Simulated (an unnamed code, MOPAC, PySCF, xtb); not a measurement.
Dimer: H2O (SMILES O) (first 3 atoms) with H2O (SMILES O); geometry from B3LYP-D3(BJ)/def2-TZVP, rigid monomers moved along the line of their centres of mass till O1···H5 is 2.70 Å.
(charge 0, multiplicity 1):
```xyz
6

O     -0.09234     0.24595     0.60455
H      0.77792     0.27314     0.19175
H     -0.55069    -0.49809     0.19859
O      0.35161    -0.50698     4.16741
H      0.19142    -0.23092     3.25072
H     -0.04405     0.17849     4.71358
```

Interaction energies are E(AB) − E(A) − E(B) at the monomers' geometry in the complex; basis-set methods are counterpoise corrected. Rows marked so take none.

Cores are frozen in the correlated methods. CBS(a, b) extrapolates the correlation energy as X⁻³ and adds the Hartree–Fock energy of set b. Rows in 3-21G carry no dispersion term and start afresh at each structure. The state that PM6 reach isn't checked.

The values were computed with the unnamed code with Gaussian orbitals; MOPAC for PM6 (differences of heats of formation); PySCF for 3-21G rows, the dispersion terms; xtb for the GFN methods. Values without a source in brackets are computed.

| level | interaction energy (kJ/mol) |
|---|---|
| PM6 | -8.9 |
| GFN1-xTB | -10.4 |
| r2SCAN-D4/def2-TZVPPD | -12.2 |
| B3LYP/3-21G (no counterpoise) | ___ |
| PBE0/def2-TZVPPD | -11.8 |
| MP2/aug-cc-pVTZ | -11.9 |
| CCSD/aug-cc-pVTZ | -11.7 |
| CCSD(T)/aug-cc-pVDZ | -11.7 |
| MP2/CBS(aug-cc-pVTZ, aug-cc-pVQZ) + ΔCCSD(T)/aug-cc-pVTZ | -12.1 |

Task: Some entries are withheld; supply them.

Result: 
- B3LYP/3-21G (no counterpoise), interaction energy (kJ/mol): -24.3
